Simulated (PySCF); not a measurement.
Match the calculated data to a structure.

All candidates are C4H7ClO.

- Polarisability: 64.5 au [B3LYP/def2-SVPD]
- UV, first state: lowest singlet excitation: 6.71 eV (185 nm, f = 0.007) [TDDFT B3LYP/def2-SVPD]
- Dipole: 1.32 D [B3LYP/def2-SVPD]
- UV, strongest line: among the 6 lowest singlet transitions: S6 at 7.60 eV (163 nm, f = 0.028) [TDDFT B3LYP/def2-SVPD]
- Rotational structure: rotational constants A, B, C: 6.059, 2.027, 1.747 GHz [PBE0-D3(BJ)/def2-SVP]

Electronic properties: PySCF, gas phase, density fitting. Levels stand in brackets. The structure is a single PBE0-D3(BJ)/def2-SVP conformer in the gas phase; no vibrational or solvent corrections.

Task: Which candidate is it?
A. `ClC[C@H]1CCO1`
B. `Cl[C@@H]1CCOC1`
C. `ClCC1COC1`

Result: B. It is `Cl[C@@H]1CCOC1`. Numbering: `[Cl:1][C@@H:2]1[CH2:3][CH2:4][O:5][CH2:6]1`. Its formula, C4H7ClO, gives 1 degree of unsaturation: 1 ring and 0 π bonds in the structure found. The optimised geometry has point group C1 and is an asymmetric top.

The others, at the same levels:
- `ClC[C@H]1CCO1` fails: its computed lowest singlet excitation is 6.43 eV (193 nm, f = 0.018) (against 6.71 eV), rotational constant A is 8.105 GHz (against 6.059 GHz) and smallest rotational constant is 1.407 GHz (against 1.747 GHz).
- `ClCC1COC1` fails: its computed lowest singlet excitation is 6.43 eV (193 nm, f = 0.015) (against 6.71 eV), rotational constant A is 8.173 GHz (against 6.059 GHz) and smallest rotational constant is 1.360 GHz (against 1.747 GHz).

Each candidate is one conformer, not necessarily the lowest. Dipoles, sizes and rotational constants follow the conformer. The torsions of the flexible species, by atom-mapped SMILES:
- `[Cl:1][CH2:2][C@H:3]1[CH2:4][CH2:5][O:6]1`: Cl1–C2–C3–C4 71°
- `[Cl:1][CH2:2][CH:3]1[CH2:4][O:5][CH2:6]1`: Cl1–C2–C3–C4 -166°

The conformers of `Cl[C@@H]1CCOC1` aren't listed.

Wall times with 13 atoms in the input: TDDFT B3LYP/def2-SVPD (3 runs), 22 to 71 s each; PBE0-D3(BJ)/def2-SVP geometry optimisation (3 runs), 23 to 68 s each. They ran on one thread of Intel Xeon Platinum 8488C (where recorded). The times give a sense of scale, and aren't a controlled comparison. Some hosts were shared, so the times are rough.
